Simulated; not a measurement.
**RPA@PBE0/def2-TZVP run of BNH6 (SMILES [BH3-][NH3+])**

What is the vertical singlet–triplet gap of BNH6 at RPA@PBE0/def2-TZVP? 

Program for the calculation: unnamed code.

51 further runs of the same task are left out: 51 set aside as unsound or not needed.

## Step 1: The structure to begin with

BNH6 has 8 atoms, charge 0, and is taken as a singlet. As SMILES, `[BH3-][NH3+]`. The coordinates come from a PBE0-D4/def2-TZVP relaxation.

Bond lengths: B1–N2 1.639 Å, B1–H3 1.212 Å, B1–H4 1.212 Å, B1–H5 1.212 Å, N2–H6 1.015 Å, N2–H7 1.015 Å, N2–H8 1.015 Å. Some angles: B1–N2–H6 110.9°, B1–N2–H7 110.9°, B1–N2–H8 110.9°, N2–B1–H3 105.3°, N2–B1–H4 105.3°, N2–B1–H5 105.3°, H6–N2–H7 108.0°, H6–N2–H8 108.0°, H7–N2–H8 108.0°, H3–B1–H4 113.3°.

## Step 2: A single-point energy at RPA@PBE0/def2-TZVP

Input file run.yaml:

```yaml
crystal:
  periodic: [false, false, false]
  atoms:
    - symbol: B
      position_ang: [-0.191300, 0.250800, -0.775400]
    - symbol: "N"
      position_ang: [0.206500, -0.255100, 0.731700]
    - symbol: H
      position_ang: [-0.078200, -0.728400, -1.481000]
    - symbol: H
      position_ang: [-1.332600, 0.649700, -0.687200]
    - symbol: H
      position_ang: [0.604400, 1.126600, -1.038400]
    - symbol: H
      position_ang: [0.140800, 0.507000, 1.398700]
    - symbol: H
      position_ang: [1.156600, -0.611300, 0.755300]
    - symbol: H
      position_ang: [-0.414000, -0.996500, 1.040500]
basis:
  gaussian:
    orbitals: def2-TZVP
hamiltonian:
  xc: {name: PBE0}
correlation:
  method: rpa
  frozen_orbitals: {B: 1, H: 0, "N": 1}
accuracy: high
```

The run is started by

```bash
$ dft run run.yaml --threads 1 --pin off --max-ram 3480MiB --events-out events.jsonl --progress --plain --runs-dir runs
```

Standard output:

```text
Warning: RAYON_NUM_THREADS=1 ignored (pool sized by the plan → 1); use --threads N
Functional definition: PBE0
  name "PBE0"
  parameter a = 0.25
  parameter kappa = 0.804
  parameter beta = 0.06672455060314922
  exchange = (1 - a)*pbe_x(kappa = kappa, mu = beta*pi^2/3) + a*exact_x
  correlation = pbe_c(beta = beta)
1878 factors; integrals over basis functions are off by at most 3.7e-9 eV
mean field evaluation 1: about -2256.8269 eV, gradient 4.9e1 eV
mean field evaluation 2: about -2256.8241 eV, gradient 4.9e1 eV
mean field evaluation 4: about -2262.1702 eV, gradient 5.2e0 eV
mean field evaluation 8: about -2262.2306 eV, gradient 2.2e-1 eV
mean field evaluation 16: about -2262.2307 eV, gradient 2.6e-6 eV
mean field -2262.23074431 eV, -83.1354464584 hartree, gradient 1.6e-8 eV, S^2 0.000000; 0 other end points of the search recorded, 0 dependent functions left out
2 core orbitals not correlated: weight in the atoms' cores, before any rotation towards them, 1.000 or more for the frozen orbitals, at most 0.000 for the correlated occupied ones
reference -2248.80872931 eV, -82.6421965048 hartree; 7, 7 occupied and 89, 89 virtual orbitals, 1878 factors
Total energy: -2264.03188169 eV, -83.2016370362 hartree
```

Run time: 6.9 s. Hardware: 1 thread of Arm Neoverse V2, shared host; peak memory 0.35 GiB.

## Step 3: The triplet

Input file job.yaml:

```yaml
crystal:
  periodic: [false, false, false]
  atoms:
    - symbol: B
      position_ang: [-0.191300, 0.250800, -0.775400]
    - symbol: "N"
      position_ang: [0.206500, -0.255100, 0.731700]
    - symbol: H
      position_ang: [-0.078200, -0.728400, -1.481000]
    - symbol: H
      position_ang: [-1.332600, 0.649700, -0.687200]
    - symbol: H
      position_ang: [0.604400, 1.126600, -1.038400]
    - symbol: H
      position_ang: [0.140800, 0.507000, 1.398700]
    - symbol: H
      position_ang: [1.156600, -0.611300, 0.755300]
    - symbol: H
      position_ang: [-0.414000, -0.996500, 1.040500]
basis:
  gaussian:
    orbitals: def2-TZVP
magnetization:
  spin_polarized: true
  initial_magnetization: 2
hamiltonian:
  xc: pbe0
correlation:
  method: rpa
  frozen_orbitals: {B: 1, H: 0, "N": 1}
accuracy: high
```

The run is started by

```bash
$ dft run job.yaml --threads 1 --pin off --max-ram 3480MiB --events-out events.jsonl --progress --plain --runs-dir runs
```

Standard output (excerpt; [...] marks lines left out):

```text
Warning: RAYON_NUM_THREADS=1 ignored (pool sized by the plan → 1); use --threads N
[... 2 set-up lines as earlier in the session ...]
[...]
1878 factors; integrals over basis functions are off by at most 3.7e-9 eV
[...]
mean field -2255.34389045 eV, -82.8823592470 hartree, gradient 5.5e-8 eV, S^2 2.006209; 3 other end points of the search recorded, 0 dependent functions left out
2 core orbitals not correlated: weight in the atoms' cores, before any rotation towards them, 1.000 or more for the frozen orbitals, at most 0.000 for the correlated occupied ones
reference -2241.42558776 eV, -82.3708710572 hartree; 8, 6 occupied and 88, 90 virtual orbitals, 1878 factors
Total energy: -2256.88660580 eV, -82.9390529904 hartree
```

It took 33 s on 1 thread of Arm Neoverse V2, shared host; peak memory 0.4 GiB.

## Step 4: Results

At RPA@PBE0/def2-TZVP, 2 core orbitals frozen:

| quantity | value |
| --- | --- |
| singlet: total energy | -83.20164 Eh |
| singlet: RPA correlation energy (valence) | -559.4 mEh |
| triplet: total energy | -82.93905 Eh |
| triplet: RPA correlation energy (valence) | -568.2 mEh |
| triplet: ⟨S²⟩ of the reference determinant | 2.006 |
| vertical energy of the triplet above the singlet | 7.145 eV |

In words: At this shape the triplet lies 7.15 eV (165 kcal/mol) above the singlet.
